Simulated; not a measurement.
# How far each method lies from full CI for HAlB, quartet

Geometry: a point of a stretch scan, not a stationary point.

| atom | x (Å) | y (Å) | z (Å) |
| --- | --- | --- | --- |
| B | 0.0000 | 0.0000 | -2.7220 |
| Al | 0.0000 | 0.0000 | -0.7850 |
| H | 0.0000 | 0.0000 | 3.5070 |

Basis 6-31G. Only valence electrons are correlated (noble-gas cores frozen), which leaves 7 electrons in 18 orbitals. R marks a restricted (for open shells ROHF) determinant, U an unrestricted one. Active spaces: pair = (5e, 5o) about the gap; valence = (7e, 9o) chosen from the atoms' valence shells.

Full CI is exact within this basis and frozen core; it isn't the basis-set limit. The frozen core follows each run's orbitals, which can shift R against U totals by a few meV.

Unrestricted rows (U) aren't spin-pure: their determinants' ⟨S²⟩ exceeds S(S+1) by up to 0.67, so they mix in states of higher spin. HF rows are the lowest solutions found. Coupled cluster chose its determinant by trial CCSD, here up to 0.33 eV above the lowest Hartree–Fock solution of its kind, and MP2 stands on that determinant too. For open shells CISD and CISDTQ are restricted-active-space CI with the open shells as a complete middle space.

- UHF ⟨S²⟩: 4.423
- T1 diagnostic (RCCSD): 0.0818
- largest doubles amplitude (RCCSD): 0.193
- T1 diagnostic (UCCSD): 0.0828

| level | E − E(full CI) (mEh) | share of correlation (%) | wall time |
| --- | --- | --- | --- |
| RHF† | 101.37 | – | – |
| UHF | 88.24 | 22.29 | – |
| RMP2 | 44.23 | 61.05 | – |
| UMP2 | 38.62 | 65.98 | – |
| CISD† | 28.44 | – | 0.96 s |
| RCCSD | 7.97 | 92.98 | – |
| UCCSD* | 8.79 | 92.26 | – |
| RCCSD(T) | 2.27 | 98.00 | 2.3 s |
| UCCSD(T)* | 4.39 | 96.14 | 2.9 s |
| BCCD(T)* | 3.20 | 97.18 | 2.4 s |
| RCCSDT | 0.81 | 99.29 | – |
| UCCSDT | 0.84 | 99.26 | – |
| CISDTQ | 0.44 | 99.61 | 6 s |
| RCCSDT(Q) | 0.23 | 99.80 | 4.2 s |
| UCCSDT(Q) | 0.10 | 99.91 | 4.6 s |
| RCCSDTQ | 0.03 | 99.97 | 21 s |
| UCCSDTQ | 0.06 | 99.94 | 24 s |
| CASSCF (pair space) | 80.73 | 28.90 | – |
| NEVPT2 (pair space) | 28.66 | 74.76 | 0.96 s |
| MRCISD (pair space) | 9.27 | 91.83 | – |
| MRCISD+Q (pair space) | 1.89 | 98.34 | 1.6 s |
| CASSCF (valence space) | 20.58 | 81.87 | – |
| NEVPT2 (valence space) | 5.96 | 94.75 | 2.7 s |
| MRCISD (valence space) | 0.45 | 99.61 | – |
| MRCISD+Q (valence space) | 0.06 | 99.95 | 4 s |

An asterisk marks runs whose energy the program itself flagged as in doubt. A dagger marks rows that describe another state than the reference (another or a broken symmetry, a higher spin or other natural occupations), so the difference isn't the method's error.

The correlation energy at full CI, counted from the determinant under the R cluster runs, is -3.090 eV. That run took 16 s on 1 thread of Arm Neoverse V1, shared host over 331,072 determinants.

Times hold each run's SCF and search for its determinant on a shared host, so for small cases they say little of a method's own cost; they ran on 1 thread of Arm Neoverse V1.

The full-CI state has the irrep A2 of C2v, in the program's axes (one component, if the state is degenerate).

Natural occupations of full CI about the gap: 1.947 1.751 1.000 0.964 0.964 0.203 0.062 0.062 0.022 0.006; effectively unpaired electrons, Σ n²(2−n)², 3.36.
